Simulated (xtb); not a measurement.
xtb input (GFN2-xTB):

```bash
xtb mol.xyz --gfn 2 --sp --chrg 1 --uhf 0
```
mol.xyz:
```
10

O      0.33202246     1.26333195     0.22164394
C      0.04689931     0.01703971     0.00188739
N      0.96756786    -0.88784036    -0.18696653
C     -1.39460548    -0.30999386    -0.02027044
H      0.70599867    -1.84972292    -0.35549509
H     -1.87846756     0.29343208    -0.79149716
H     -1.57306342    -1.36514710    -0.20795893
H     -1.83354797    -0.02170943     0.93746522
H      1.95893566    -0.68158913    -0.17512909
H      1.27722700     1.49068828     0.23852760
```

End of the output:

```
         :::::::::::::::::::::::::::::::::::::::::::::::::::::
         ::                     SUMMARY                     ::
         :::::::::::::::::::::::::::::::::::::::::::::::::::::
         :: total energy             -13.896666303658 Eh    ::
         :: gradient norm              0.020498792718 Eh/a0 ::
         :: HOMO-LUMO gap              5.411902814023 eV    ::
         ::.................................................::
         :: SCC energy               -14.069414445640 Eh    ::
         :: -> isotropic ES            0.120766458334 Eh    ::
         :: -> anisotropic ES         -0.008898196059 Eh    ::
         :: -> anisotropic XC          0.006529777017 Eh    ::
         :: -> dispersion             -0.003159568292 Eh    ::
         :: repulsion energy           0.172748141982 Eh    ::
         :: add. restraining           0.000000000000 Eh    ::
         :: total charge               1.000000000000 e     ::
         :::::::::::::::::::::::::::::::::::::::::::::::::::::

           -------------------------------------------------
          |                Property Printout                |
           -------------------------------------------------

    * Orbital Energies and Occupations

         #    Occupation            Energy/Eh            Energy/eV
      -------------------------------------------------------------
         1        2.0000           -0.9674201             -26.3248
         2        2.0000           -0.9128620             -24.8402
         3        2.0000           -0.8798809             -23.9428
         4        2.0000           -0.8302365             -22.5919
         5        2.0000           -0.8125973             -22.1119
         6        2.0000           -0.7960970             -21.6629
         7        2.0000           -0.7764634             -21.1286
         8        2.0000           -0.7398664             -20.1328
         9        2.0000           -0.7002235             -19.0541
        10        2.0000           -0.6904718             -18.7887
        11        2.0000           -0.6721978             -18.2914
        12        2.0000           -0.6690947             -18.2070 (HOMO)
        13                         -0.4702109             -12.7951 (LUMO)
        14                         -0.2144222              -5.8347
Note: The following floating-point exceptions are signalling: IEEE_UNDERFLOW_FLAG IEEE_DENORMAL
normal termination of xtb
        15                         -0.1315680              -3.5801
        16                         -0.0991077              -2.6969
        17                         -0.0174380              -0.4745
        18                         -0.0023378              -0.0636
        19                          0.0224466               0.6108
        20                          0.0274849               0.7479
        21                          0.1622852               4.4160
        22                          0.2980599               8.1106
      -------------------------------------------------------------
                  HL-Gap            0.1988838 Eh            5.4119 eV
             Fermi-level           -0.5696528 Eh          -15.5010 eV

     #   Z          covCN         q      C6AA      α(0)
     1   8 O        1.662    -0.253    18.212     5.761
     2   6 C        2.743     0.288    22.122     7.701
     3   7 N        2.635    -0.180    24.899     7.411
     4   6 C        3.756    -0.164    23.740     6.947
     5   1 H        0.860     0.261     0.842     1.438
     6   1 H        0.924     0.157     1.344     1.813
     7   1 H        0.925     0.118     1.629     1.996
     8   1 H        0.924     0.157     1.344     1.813
     9   1 H        0.860     0.248     0.889     1.477
    10   1 H        0.804     0.367     0.549     1.164

 Mol. C6AA /au·bohr⁶  :        623.354310
 Mol. C8AA /au·bohr⁸  :      13312.133223
 Mol. α(0) /au        :         37.520780

Wiberg/Mayer (AO) data.
largest (>0.10) Wiberg bond orders for each atom

 ---------------------------------------------------------------------------
     #   Z sym  total        # sym  WBO       # sym  WBO       # sym  WBO
 ---------------------------------------------------------------------------
     1   8 O    2.353 --     2 C    1.307    10 H    0.836     3 N    0.144
     2   6 C    3.907 --     3 N    1.494     1 O    1.307     4 C    1.057
     3   7 N    3.534 --     2 C    1.494     9 H    0.912     5 H    0.912
                             1 O    0.144
     4   6 C    3.955 --     2 C    1.057     7 H    0.971     8 H    0.919
                             6 H    0.919
     5   1 H    0.932 --     3 N    0.912
     6   1 H    0.975 --     4 C    0.919
     7   1 H    0.986 --     4 C    0.971
     8   1 H    0.975 --     4 C    0.919
     9   1 H    0.938 --     3 N    0.912
    10   1 H    0.865 --     1 O    0.836
 ---------------------------------------------------------------------------

Topologies differ in total number of bonds
Writing topology from bond orders to xtbtopo.mol

molecular dipole:
                 x           y           z       tot (Debye)
 q only:        0.671      -0.619      -0.130
   full:        1.037      -0.697      -0.154       3.201
molecular quadrupole (traceless):
                xx          xy          yy          xz          yz          zz
 q only:        5.904       0.951       0.294      -0.147       1.199      -6.198
  q+dip:        6.670       1.272      -0.086      -0.118       1.191      -6.583
   full:        6.429       1.410      -0.284      -0.075       1.067      -6.145

           -------------------------------------------------
          | TOTAL ENERGY              -13.896666303658 Eh   |
          | GRADIENT NORM               0.020498792718 Eh/α |
          | HOMO-LUMO GAP               5.411902814023 eV   |
           -------------------------------------------------

------------------------------------------------------------------------
------------------------------------------------------------------------
 total:
 SCF:
```
